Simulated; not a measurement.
Two structures of C2H5NS, closed shell, reached by relaxing down either side of one saddle point (PBE0-D4/def2-TZVP). Energies are electronic, without zero-point energy. Basis: def2-TZVPP and def2-QZVPP; cores frozen in the correlated methods. Extrapolation: Hartree–Fock as exp(−7.88 √X), correlation as X^−2.97. First:

```csv
atom,x (Å),y (Å),z (Å)
H1,-0.8884,-1.1907,-1.1034
C2,-0.0427,-0.9258,-0.4707
C3,-0.2529,0.4530,0.0657
S4,1.0157,1.0964,1.1367
N5,-1.2828,1.1182,-0.2333
H6,0.0420,-1.6472,0.3456
H7,0.8792,-0.9741,-1.0555
H8,1.8293,0.0297,1.1149
H9,-1.2995,2.0403,0.1998
```

Second:

```json
{"atom": "H1", "x (Å)": "-1.6229", "y (Å)": "0.3952", "z (Å)": "-1.0905"}
{"atom": "C2", "x (Å)": "0.3559", "y (Å)": "-1.0858", "z (Å)": "-0.3450"}
{"atom": "C3", "x (Å)": "-0.0671", "y (Å)": "0.0751", "z (Å)": "0.1598"}
{"atom": "S4", "x (Å)": "0.6514", "y (Å)": "0.8643", "z (Å)": "1.5720"}
{"atom": "N5", "x (Å)": "-1.1748", "y (Å)": "0.7820", "z (Å)": "-0.2743"}
{"atom": "H6", "x (Å)": "1.1270", "y (Å)": "-1.6668", "z (Å)": "0.1383"}
{"atom": "H7", "x (Å)": "-0.0943", "y (Å)": "-1.4865", "z (Å)": "-1.2459"}
{"atom": "H8", "x (Å)": "1.8751", "y (Å)": "0.3409", "z (Å)": "1.4145"}
{"atom": "H9", "x (Å)": "-1.0504", "y (Å)": "1.7814", "z (Å)": "-0.3290"}
```

Task: Which bonds change from the first to the second?

Result: C₂H₅NS (CC(=N)S) → C₂H₅NS (C=C(N)S); bonds formed: H1–N5; bonds broken: H1–C2.

Task: Give the saddle point's structure and its height above each. (Judge from chemistry; the value comes from the calculation.)

Result: By the calculation: 2.877 eV above the first and 2.544 eV above the second (CCSD(T) at an estimated basis limit (MP2 extrapolated from triple and quadruple zeta, plus CCSD(T) − MP2 in triple zeta)).
```xyz
9
angstrom
H -1.2471 -0.3463 -0.8151
C 0.0428 -1.0317 -0.3808
C -0.0808 0.2597 0.2213
S 0.8573 1.0347 1.4626
N -1.1606 0.8181 -0.2806
H 0.4373 -1.8712 0.1858
H 0.4447 -0.9638 -1.3915
H 1.9471 0.2650 1.3284
H -1.2408 1.8354 -0.3302
```

No T1 diagnostic of these runs exceeds 0.017.

For scale, one of the runs: CCSD(T)/def2-TZVPP, 205 basis functions, launched by `dft run in.yaml --threads 4 --pin off --events-out ev --progress --plain --max-ram 9574MiB`. Hardware: 4 CPU threads of an Arm Neoverse V1, shared host. Wall time 53 s; peak host memory 2.6 GiB.
